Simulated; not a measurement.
# Structure relaxation of Mo₃Pt

Computed with DFT PBE, scalar-relativistic, plane waves, PAW.

The start puts Mo₃Pt on the Ni3Sn (D0_19) structure type (P6_3/mmc, No. 194), with Pt in place of Sn, Mo in place of Ni, at a guessed volume.

Input of the last, converged step (default PAW datasets):

```yaml
crystal:
  lattice:
    - [5.7006645565, 0.0, 0.0]
    - [-2.8503322783, 4.9369203244, 0.0]
    - [0.0, 0.0, 4.468633749]
  atoms:
    - { symbol: Mo, position: [0.8408661204, 0.6817322408, 0.25] }
    - { symbol: Mo, position: [0.1591338796, 0.8408661204, 0.75] }
    - { symbol: Mo, position: [0.3182677592, 0.1591338796, 0.25] }
    - { symbol: Mo, position: [0.1591338796, 0.3182677592, 0.75] }
    - { symbol: Mo, position: [0.8408661204, 0.1591338796, 0.25] }
    - { symbol: Mo, position: [0.6817322408, 0.8408661204, 0.75] }
    - { symbol: Pt, position: [0.3333333333, 0.6666666667, 0.25] }
    - { symbol: Pt, position: [0.6666666667, 0.3333333333, 0.75] }
basis:
  ecutwfc: 420
kpoints:
  mp_grid: { grid: [12, 12, 8] }
hamiltonian:
  xc: pbe
scf:
  occupations: { method: gaussian, width: 0.1 }
output:
  forces: true
  stress: true
  eigenvalues: true
relax:
  adjacent_minimum: "off"
  f_tol: 0.01
  max_steps: 80
  cell: { stress_tol: 0.05 }
```

Launched as:

```bash
dft run input.yaml --threads 1 --pin off --max-ram 2560MiB --backend cpu --events-out ev --progress --plain --runs-dir out
```

The run took 6.1 min on 1 thread of Arm Neoverse V1, on a shared host, peak memory 0.82 GiB.

End of the output:

```
SCF converged after 8 iterations
Free energy (F): -54782.742244 eV
Harris-Foulkes:  -54782.742244 eV  (|F-HF|=7.28e-12)
Internal energy: -54782.695756 eV  (E = F + TS)
E sigma→0 (E₀):  -54782.719000 eV
Entropy (-TS):   -0.046488 eV (-5.811 meV/atom)
Fermi energy:    20.911638 eV
--- Per-component energies (eV) ---
  E_band       = -648.245608
  E_kinetic    = 3923.793187
  E_local      = -7986.823352  (includes V_loc(G=0)·N_el)
  E_nonlocal   = 1254.860161
  E_hartree    = 2792.074782
  E_xc         = -1626.345440
  E_vxc        = -1982.223445  (∫ρ·V_xc dr)
  E_paw        = -38115.619230  (= ΣΔE_a)
  E_vpaw       = -1442.002396  (= ΣTr[D̂ρ^β])
  E_aug_tail   = 0.000672  (compensation charges beyond the density's cutoff)
  E_ewald      = -15024.636536
  E_smearing   = -0.046488  (= −TS)
  E_closure    =  0.000000  (closes the sum)
  Σ components = -54782.742244   (vs F -54782.742244, Δ=0.00e0)
--- Forces (eV/Å), atoms counted from 1 ---
  atom   1  Mo     0.00000000    -0.00024566     0.00000000
  atom   2  Mo     0.00021275    -0.00012283     0.00000000
  atom   3  Mo     0.00021275     0.00012283     0.00000000
  atom   4  Mo     0.00000000     0.00024566     0.00000000
  atom   5  Mo    -0.00021275     0.00012283     0.00000000
  atom   6  Mo    -0.00021275    -0.00012283     0.00000000
  atom   7  Pt     0.00000000     0.00000000     0.00000000
  atom   8  Pt     0.00000000     0.00000000     0.00000000
  max |Σ_I F_I| component: 1.67e-17 eV/Å
--- Stress (GPa, compression-positive) ---
       -0.003103       0.000000       0.000000
        0.000000      -0.003103       0.000000
        0.000000       0.000000      -0.021631
  P = ⅓ Tr σ = -0.0093 GPa (-0.093 kbar)
--- Relaxed structure (5 steps of the walk, 4 accepted, 1 SCFs on fresh bases) ---
  F+E_penalty+E_count = -54782.74224430 eV   max|allowed force component| = 2.457e-4 eV/Å   (the final SCF, on the basis selected at the relaxed cell)
  cell:  # Å, volume = 125.9524 Å³
    - [5.707867, 0.000000, 0.0]
    - [-2.853934, 4.943158, 0.0]
    - [0.0, 0.0, 4.464041]
  atoms:
    - { symbol: Mo, position: [0.841274, 0.682548, 0.25] }
    - { symbol: Mo, position: [0.158726, 0.841274, 0.750000] }
    - { symbol: Mo, position: [0.317452, 0.158726, 0.25] }
    - { symbol: Mo, position: [0.158726, 0.317452, 0.750000] }
    - { symbol: Mo, position: [0.841274, 0.158726, 0.25] }
    - { symbol: Mo, position: [0.682548, 0.841274, 0.750000] }
    - { symbol: Pt, position: [0.333333, 0.666667, 0.25] }
    - { symbol: Pt, position: [0.666667, 0.333333, 0.750000] }
```

Total energies depend on the potentials used, so only differences within one code and one set of settings carry meaning.

The result has space group P6_3/mmc (No. 194). Mo is coordinated by 6 Mo at 2.72–2.73 Å, 4 Pt at 2.82–2.86 Å and 2 Mo at 2.99 Å; Pt is coordinated by 12 Mo at 2.82–2.86 Å.

Against the elements it lies at -0.07 eV/atom. Energies over the elements count from the elements' standard structures at the same level, with no empirical corrections.

The k mesh leaves about 4 meV/atom of noise in metals. Spin–orbit coupling is left out.

Symmetry constrained the relaxation, so the result can be a saddle point.